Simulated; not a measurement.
The input, for the program:

```yaml
crystal:
  periodic: [false, false, false]
  atoms:
    - {symbol: Co, position_ang: [0.000000, 0.000000, 0.000000]}
    - {symbol: F, position_ang: [0.000000, 0.000000, 1.746400]}
basis:
  gaussian: {orbitals: def2-SVP}
magnetization: {spin_polarized: false, initial_magnetization: 4}
correlation: {active_space: {window: {electrons: 12, orbitals: 8}, states: [{multiplicity: 5, weights: [0.5, 1, 0.5]}], root: 1}}
```

```sh
$ dft run in.yaml --threads 1 --pin off --events-out ev --progress --plain --max-ram 2393MiB
```

(1) Roughly how long does this take on 1 thread of Arm Neoverse V1, shared host, and how much host memory?

```
780 factors; integrals over basis functions are off by at most 1.2e-7 eV
mean field evaluation 1: about -40285.1479 eV, gradient 2.5e1 eV
mean field evaluation 2: about -40285.2613 eV, gradient 2.5e1 eV
mean field evaluation 4: about -40287.7723 eV, gradient 2.4e0 eV
mean field evaluation 8: about -40287.8078 eV, gradient 1.4e-1 eV
mean field evaluation 16: about -40287.8079 eV, gradient 4.1e-3 eV
mean field evaluation 32: about -40288.7714 eV, gradient 2.5e0 eV
mean field evaluation 64: about -40288.6763 eV, gradient 1.4e-6 eV
mean field evaluation 96: about -40288.8775 eV, gradient 1.2e-1 eV
mean field evaluation 128: about -40288.6312 eV, gradient 1.4e0 eV
mean field evaluation 160: about -40288.8848 eV, gradient 7.5e-1 eV
mean field evaluation 192: about -40288.1237 eV, gradient 8.2e-1 eV
mean field evaluation 224: about -40288.9315 eV, gradient 2.0e-1 eV
mean field evaluation 256: about -40288.9222 eV, gradient 2.5e-1 eV
mean field evaluation 288: about -40288.8638 eV, gradient 7.4e-1 eV
mean field evaluation 320: about -40287.8079 eV, gradient 2.8e-3 eV
mean field -40288.93161921 eV, -1480.5909281872 hartree, gradient 2.1e-6 eV, S^2 6.000000; 19 other end points of the search recorded, 0 dependent functions left out
reference -40288.93161921 eV, -1480.5909281872 hartree; 20, 16 occupied and 25, 29 virtual orbitals, 780 factors
state -40289.05982691 eV, -1480.5956397332 hartree
state -40289.05919061 eV, -1480.5956163496 hartree
state -40288.83661977 eV, -1480.5874370222 hartree
Total energy: -40289.05919061 eV, -1480.5956163496 hartree
```

Answers

(1) 18 s wall and 0.11 GiB.
